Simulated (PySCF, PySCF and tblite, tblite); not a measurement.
**C5H12O: conformers and averaged spectra**

Aim: find the conformers of C5H12O (`COC(C)(C)C`), weigh them, and average their properties.

Programs: PySCF 2.14.0 with density-fitted response routines of our own, and tblite 0.8.0. All values are computed, except where a source is named. Atoms count from 0 throughout.

## 1. The starting structure

18 atoms, charge 0, multiplicity 1; geometry from: MMFF94s geometry.

Bonds of the start (Å): C0–H6 1.08, C0–H7 1.09, C0–H8 1.09, C0–O1 1.43, C2–C3 1.54, C2–C4 1.53, C2–C5 1.54, C3–H10 1.11, C3–H11 1.09, C3–H9 1.09, C4–H12 1.09, C4–H13 1.10, C4–H14 1.08, C5–H15 1.10, C5–H16 1.09, C5–H17 1.10, O1–C2 1.42.

## 2. GFN2-xTB relaxation, conformer 1

The job: settings as JSON, then the geometry in Å.

```
{"job": {"xc": "GFN2-xTB", "basis": "xTB", "kind": "relax"}, "charge": 0, "multiplicity": 1}
C      1.644800     0.732700     1.160900
O      0.252500     0.406400     1.193400
C     -0.321900    -0.089500    -0.008700
C     -1.802600    -0.349200     0.327600
C      0.317500    -1.400400    -0.458000
C     -0.278300     0.964100    -1.130000
H      2.251400    -0.133200     0.921500
H      1.835700     1.550100     0.458500
H      1.930200     1.083400     2.157900
H     -2.297000     0.556200     0.694800
H     -1.884200    -1.088000     1.149000
H     -2.365100    -0.741000    -0.522900
H     -0.242300    -1.854500    -1.281200
H      1.350300    -1.241900    -0.812600
H      0.364000    -2.107100     0.363700
H     -0.649200     1.932900    -0.759700
H     -0.866100     0.662800    -1.992500
H      0.751500     1.122600    -1.473500
```

The run is started by

```console
> OMP_NUM_THREADS=1 python ens_run.py task.json out
```

This one command runs the whole study; its stages follow in the order run.

Log:

```text
step      E/eV     max force
  0    -568.35712    0.902
  1    -568.39596    0.285
  2    -568.40176    0.261
  3    -568.40778    0.209
  4    -568.41325    0.221
  5    -568.41648    0.142
  6    -568.41786    0.073
  7    -568.41863    0.077
  8    -568.41924    0.073
  9    -568.41966    0.053
 10    -568.41994    0.037
 11    -568.41994    0.037
 12    -568.42007    0.029
 13    -568.42053    0.039
 14    -568.42067    0.038
 15    -568.42112    0.053
 16    -568.42146    0.064
 17    -568.42185    0.061
 18    -568.42211    0.048
 19    -568.42233    0.038
 20    -568.42250    0.039
 21    -568.42267    0.041
 22    -568.42282    0.032
 23    -568.42294    0.025
 24    -568.42300    0.016
 25    -568.42302    0.008
 26    -568.42303    0.008
 27    -568.42304    0.008
 28    -568.42305    0.009
 29    -568.42307    0.007
 30    -568.42307    0.006
 31    -568.42308    0.005
 32    -568.42308    0.004
```

Gain 0.066 eV; displacement 0.04 Å root mean square.

## 3. Shieldings, conformer 1: KT3/pcSseg-1 in chloroform

The job: settings as JSON, then the geometry in Å.

```
{"job": {"xc": "KT3", "basis": "pcSseg-1", "solvent": "chloroform", "kind": "nmr", "pop": true}, "charge": 0, "multiplicity": 1}
C      1.616127     0.734158     1.174424
O      0.253491     0.397165     1.190531
C     -0.328953    -0.087467    -0.020367
C     -1.790535    -0.347100     0.357186
C      0.324618    -1.396348    -0.483165
C     -0.263908     0.957128    -1.142493
H      2.254104    -0.123923     0.937440
H      1.835289     1.547571     0.474491
H      1.843762     1.070945     2.185081
H     -2.247346     0.575895     0.702779
H     -1.835519    -1.073413     1.163734
H     -2.345806    -0.724112    -0.496605
H     -0.262093    -1.833176    -1.286368
H      1.333168    -1.225965    -0.852601
H      0.366962    -2.101353     0.343800
H     -0.638971     1.911925    -0.781320
H     -0.877673     0.633299    -1.978392
H      0.754525     1.091089    -1.499811
```

Log:

```text
coarse grid: 13960 points
cycle   1  E = -276.9576004288  dE =  3.246e-01  |g| = 7.876e-01  |ddm| = 3.466e+00
cycle   2  E = -276.7153189879  dE =  2.423e-01  |g| = 1.315e+00  |ddm| = 2.483e+00
cycle   3  E = -277.0920554741  dE = -3.767e-01  |g| = 1.893e-01  |ddm| = 1.915e+00
cycle   4  E = -277.0990948457  dE = -7.039e-03  |g| = 4.831e-02  |ddm| = 1.847e-01
cycle   5  E = -277.0995988299  dE = -5.040e-04  |g| = 8.877e-03  |ddm| = 4.331e-02
cycle   6  E = -277.0996116013  dE = -1.277e-05  |g| = 4.842e-03  |ddm| = 1.205e-02
cycle   7  E = -277.0996169933  dE = -5.392e-06  |g| = 6.354e-04  |ddm| = 4.376e-03
final grid: 131712 points
cycle   8  E = -277.1354224051  dE = -2.221e-04  |g| = 1.740e-02  |ddm| = 6.007e-02
cycle   9  E = -277.1352768546  dE =  1.456e-04  |g| = 3.322e-02  |ddm| = 4.255e-02
cycle  10  E = -277.1354731655  dE = -1.963e-04  |g| = 1.101e-03  |ddm| = 2.955e-02
cycle  11  E = -277.1354733614  dE = -1.959e-07  |g| = 5.178e-04  |ddm| = 1.364e-03
cycle  12  E = -277.1354734315  dE = -7.007e-08  |g| = 9.317e-05  |ddm| = 6.312e-04
cycle  13  E = -277.1354734335  dE = -2.004e-09  |g| = 2.878e-05  |ddm| = 1.115e-04
cycle  14  E = -277.1354734337  dE = -1.826e-10  |g| = 6.744e-06  |ddm| = 2.556e-05
converged SCF energy = -277.1354734337

GIAO shielding tensors (ppm)
atom      isotropic    diamagn.    paramagn.     s11        s22        s33       span
  0 C      133.137     245.149    -112.012    105.464    111.809    182.138     76.675
  1 O      262.829     399.139    -136.310    215.006    248.347    325.134    110.128
  2 C      109.044     243.674    -134.630     85.534     91.420    150.178     64.645
  3 C      152.809     248.324     -95.515    132.386    140.268    185.773     53.387
  4 C      159.866     249.921     -90.055    136.222    156.119    187.256     51.034
  5 C      159.851     249.924     -90.073    136.243    156.104    187.206     50.963
  6 H       28.187      30.793      -2.606     23.956     26.406     34.200     10.244
  7 H       28.186      30.784      -2.598     23.954     26.400     34.205     10.250
  8 H       28.149      29.159      -1.010     24.114     25.743     34.589     10.475
  9 H       30.504      31.269      -0.765     27.398     28.437     35.677      8.279
 10 H       30.504      31.269      -0.765     27.398     28.436     35.678      8.280
 11 H       30.720      31.138      -0.418     27.354     28.466     36.341      8.987
 12 H       30.670      31.702      -1.033     27.493     28.687     35.829      8.335
 13 H       29.966      32.337      -2.371     26.394     28.753     34.752      8.358
 14 H       30.789      31.771      -0.981     27.691     28.080     36.597      8.906
 15 H       30.787      31.770      -0.982     27.684     28.084     36.594      8.910
 16 H       30.669      31.702      -1.033     27.495     28.685     35.827      8.332
 17 H       29.966      32.336      -2.370     26.392     28.754     34.751      8.359
```

Run time: 17 s. Hardware: 1 thread of Arm Neoverse V1, shared host; peak memory 0.89 GiB.

This run: HOMO -5.80 eV, LUMO 0.59 eV; dipole 1.48 D.

## 4. Single-point energy, conformer 1: B3LYP/def2-SVP in chloroform

The job, as its differences from that of step 3:

```diff
@@ -1,2 +1,2 @@
-{"job": {"xc": "KT3", "basis": "pcSseg-1", "solvent": "chloroform", "kind": "nmr", "pop": true}, "charge": 0, "multiplicity": 1}
+{"job": {"xc": "B3LYP", "basis": "def2-SVP", "solvent": "chloroform", "kind": "sp"}, "charge": 0, "multiplicity": 1}
 C      1.616127     0.734158     1.174424
```

Log:

```text
coarse grid: 13960 points
cycle   1  E = -272.6173581707  dE =  3.871e-01  |g| = 6.645e-01  |ddm| = 3.999e+00
cycle   2  E = -272.5414999878  dE =  7.586e-02  |g| = 9.196e-01  |ddm| = 1.797e+00
cycle   3  E = -272.7125867362  dE = -1.711e-01  |g| = 1.086e-01  |ddm| = 1.156e+00
cycle   4  E = -272.7148024270  dE = -2.216e-03  |g| = 3.187e-02  |ddm| = 1.124e-01
cycle   5  E = -272.7150345374  dE = -2.321e-04  |g| = 3.950e-03  |ddm| = 3.269e-02
cycle   6  E = -272.7150374965  dE = -2.959e-06  |g| = 1.378e-03  |ddm| = 5.098e-03
final grid: 131712 points
cycle   7  E = -272.7750544296  dE = -5.503e-05  |g| = 7.783e-03  |ddm| = 3.777e-02
cycle   8  E = -272.7750444623  dE =  9.967e-06  |g| = 1.032e-02  |ddm| = 1.740e-02
cycle   9  E = -272.7750695363  dE = -2.507e-05  |g| = 1.081e-03  |ddm| = 9.722e-03
cycle  10  E = -272.7750697610  dE = -2.247e-07  |g| = 1.889e-04  |ddm| = 1.276e-03
cycle  11  E = -272.7750697676  dE = -6.561e-09  |g| = 5.293e-05  |ddm| = 2.458e-04
cycle  12  E = -272.7750697681  dE = -5.708e-10  |g| = 1.953e-05  |ddm| = 6.316e-05
converged SCF energy = -272.7750697681
```

Wall time 7.3 s (1 thread of Arm Neoverse V1, shared host); peak memory 0.72 GiB.

In short: HOMO -6.82 eV, LUMO 1.50 eV; dipole 1.50 D.

## 5. Couplings, conformer 1: B3LYP/6-31G*+pcJ-1

The job, as its differences from that of step 4:

```diff
@@ -1,2 +1,2 @@
-{"job": {"xc": "B3LYP", "basis": "def2-SVP", "solvent": "chloroform", "kind": "sp"}, "charge": 0, "multiplicity": 1}
+{"job": {"xc": "B3LYP", "basis": {"default": "6-31G*", "H": "pcJ-1"}, "nuclei": ["H", "F", "P", "Si", "B"], "kind": "j"}, "charge": 0, "multiplicity": 1}
 C      1.616127     0.734158     1.174424
```

Log:

```text
coarse grid: 13960 points
cycle   1  E = -272.9271691429  dE =  4.257e-01  |g| = 7.006e-01  |ddm| = 3.240e+00
cycle   2  E = -272.8246264329  dE =  1.025e-01  |g| = 1.003e+00  |ddm| = 1.633e+00
cycle   3  E = -273.0344224260  dE = -2.098e-01  |g| = 1.282e-01  |ddm| = 1.088e+00
cycle   4  E = -273.0375784984  dE = -3.156e-03  |g| = 3.375e-02  |ddm| = 1.179e-01
cycle   5  E = -273.0378406591  dE = -2.622e-04  |g| = 5.019e-03  |ddm| = 3.117e-02
cycle   6  E = -273.0378453239  dE = -4.665e-06  |g| = 2.207e-03  |ddm| = 6.247e-03
final grid: 131712 points
cycle   7  E = -272.9913603878  dE = -5.716e-05  |g| = 9.520e-03  |ddm| = 2.959e-02
cycle   8  E = -272.9913451200  dE =  1.527e-05  |g| = 1.246e-02  |ddm| = 1.927e-02
cycle   9  E = -272.9913833471  dE = -3.823e-05  |g| = 1.197e-03  |ddm| = 1.119e-02
cycle  10  E = -272.9913836141  dE = -2.670e-07  |g| = 3.016e-04  |ddm| = 1.242e-03
cycle  11  E = -272.9913836310  dE = -1.681e-08  |g| = 8.522e-05  |ddm| = 3.335e-04
cycle  12  E = -272.9913836324  dE = -1.471e-09  |g| = 2.522e-05  |ddm| = 8.539e-05
cycle  13  E = -272.9913836326  dE = -1.409e-10  |g| = 2.276e-06  |ddm| = 2.054e-05
converged SCF energy = -272.9913836326

Indirect spin-spin couplings (Hz)
  i      j    bonds     total        FC       PSO       DSO        SD
  6 H    7 H    2     -7.683    -7.178     1.757    -2.261         -
  6 H    8 H    2    -12.691   -12.133     1.870    -2.428         -
  6 H    9 H    5     -0.416     0.026     1.013    -1.455         -
  6 H   10 H    5     -0.258    -0.006     0.518    -0.770         -
  6 H   11 H    5     -0.584    -0.199     0.900    -1.285         -
  6 H   12 H    5     -0.553    -0.251     0.736    -1.038         -
  6 H   13 H    5      0.469    -0.279    -1.819     2.567         -
  6 H   14 H    5      0.248    -0.060    -0.743     1.051         -
  6 H   15 H    5     -0.357     0.031     0.871    -1.259         -
  6 H   16 H    5     -0.471    -0.097     0.853    -1.227         -
  7 H    8 H    2    -12.665   -12.106     1.871    -2.429         -
  7 H    9 H    5     -0.257    -0.006     0.515    -0.767         -
  7 H   10 H    5     -0.416     0.026     1.013    -1.455         -
  7 H   11 H    5     -0.584    -0.199     0.900    -1.285         -
  7 H   12 H    5     -0.473    -0.098     0.856    -1.231         -
  7 H   14 H    5     -0.360     0.030     0.873    -1.262         -
  7 H   15 H    5      0.247    -0.062    -0.742     1.050         -
  7 H   16 H    5     -0.555    -0.253     0.737    -1.039         -
  7 H   17 H    5      0.470    -0.276    -1.814     2.561         -
  8 H    9 H    5     -0.243     0.021     0.574    -0.838         -
  8 H   10 H    5     -0.243     0.020     0.573    -0.837         -
  8 H   11 H    5     -0.206     0.241     1.047    -1.495         -
  8 H   12 H    5     -0.662    -0.150     1.153    -1.665         -
  8 H   13 H    5     -0.330     0.020     0.748    -1.098         -
  8 H   14 H    5     -0.213     0.066     0.555    -0.835         -
  8 H   15 H    5     -0.216     0.065     0.560    -0.841         -
  8 H   16 H    5     -0.665    -0.153     1.154    -1.666         -
  8 H   17 H    5     -0.331     0.020     0.750    -1.101         -
  9 H   10 H    2    -13.925   -13.538     1.933    -2.320         -
  9 H   11 H    2    -13.217   -12.772     2.010    -2.455         -
  9 H   12 H    4      0.326     0.803     1.089    -1.565         -
  9 H   13 H    4      3.526     4.101     1.343    -1.918         -
  9 H   14 H    4     -0.605    -0.128     1.093    -1.570         -
  9 H   15 H    4      0.383    -0.041    -0.983     1.407         -
  9 H   16 H    4     -0.324    -0.220     0.221    -0.325         -
  9 H   17 H    4     -0.392     0.100     1.103    -1.595         -
 10 H   11 H    2    -13.200   -12.754     2.011    -2.457         -
 10 H   12 H    4     -0.323    -0.220     0.217    -0.319         -
 10 H   13 H    4     -0.390     0.103     1.103    -1.597         -
 10 H   14 H    4      0.383    -0.041    -0.981     1.405         -
 10 H   15 H    4     -0.602    -0.124     1.093    -1.571         -
 10 H   16 H    4      0.321     0.798     1.088    -1.564         -
 10 H   17 H    4      3.531     4.106     1.343    -1.918         -
 11 H   12 H    4      0.859     0.401    -1.086     1.544         -
 11 H   13 H    4     -0.234     0.217     1.013    -1.465         -
 11 H   14 H    4     -0.338    -0.150     0.431    -0.620         -
 11 H   15 H    4     -0.338    -0.151     0.427    -0.613         -
 11 H   16 H    4      0.861     0.403    -1.087     1.545         -
 11 H   17 H    4     -0.228     0.224     1.014    -1.466         -
 12 H   13 H    2    -14.336   -13.965     1.931    -2.302         -
 12 H   14 H    2    -14.395   -13.973     1.956    -2.378         -
 12 H   15 H    4     -0.185     0.297     1.115    -1.597         -
 12 H   16 H    4      0.907     0.559    -0.846     1.194         -
 12 H   17 H    4     -0.317    -0.179     0.314    -0.451         -
 13 H   14 H    2    -12.603   -12.216     1.909    -2.297         -
 13 H   15 H    4     -0.277     0.176     1.037    -1.489         -
 13 H   16 H    4     -0.315    -0.180     0.309    -0.444         -
 13 H   17 H    4      0.366    -0.133    -1.214     1.714         -
 14 H   15 H    4      3.706     4.271     1.350    -1.916         -
 14 H   16 H    4     -0.178     0.305     1.116    -1.598         -
 14 H   17 H    4     -0.282     0.171     1.036    -1.488         -
 15 H   16 H    2    -14.396   -13.975     1.955    -2.377         -
 15 H   17 H    2    -12.591   -12.203     1.909    -2.297         -
 16 H   17 H    2    -14.320   -13.949     1.931    -2.302         -
```

Wall time 28 s (1 thread of Arm Neoverse V1, shared host); peak memory 0.98 GiB.

This run: HOMO -6.76 eV, LUMO 1.23 eV; dipole 1.14 D.

(Continued in part 2 of 2.)
